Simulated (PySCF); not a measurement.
Isobutylene dichloride, C4H8Cl2.
SMILES with atom numbers: `[CH3:1][CH:2]([CH3:3])[CH:4]([Cl:5])[Cl:6]` (hydrogens: H7, H8, H9 on C1; H10 on C2; H11, H12, H13 on C3; H14 on C4)

The geometry is computed with GFN2-xTB (gas phase).

(1) List the bond lengths, angles and torsions at this level.

## Answers

(1) 
```csv
bond,length (bohr)
"C1–C2, C2–C3",2.885
C2–C4,2.884
"C4–Cl5, C4–Cl6",3.362
C1–H7 and 5 like bonds,2.054
C2–H10,2.072
C4–H14,2.064
```

Bonds in one row agree within 0.02 bohr and their mean is given. A selection of angles:
```csv
angle,degrees
C2–C1–H7,110.9
C2–C1–H8,110.4
H7–C1–H8,108.7
H7–C1–H9,108.4
C1–C2–C3,111.1
C1–C2–C4,109.7
C1–C2–H10,108.9
C3–C2–C4,111.9
C4–C2–H10,106.1
C2–C4–Cl5,112.0
C2–C4–H14,111.5
Cl5–C4–Cl6,108.8
Cl5–C4–H14,106.6
```

Dihedral angles: C1–C2–C4–Cl5 -66° (synclinal). The mirror-image conformer, all signs reversed, is as good.

All 3 C–C bonds measure 1.525 to 1.528 Å. Of the pairs four or more bonds apart, Cl5···H12 is among the closest relative to their van der Waals radii: 2.74 Å, 93 % of the sum of Bondi's values.

Point group: C1 (no symmetry element, even within 0.4 Å). No frequency check. The numbers are those of one conformer.

Run time: the TDDFT PBE0/def2-SVPD run behind this (14 atoms in its input) took 20 s on one thread (processor not recorded).
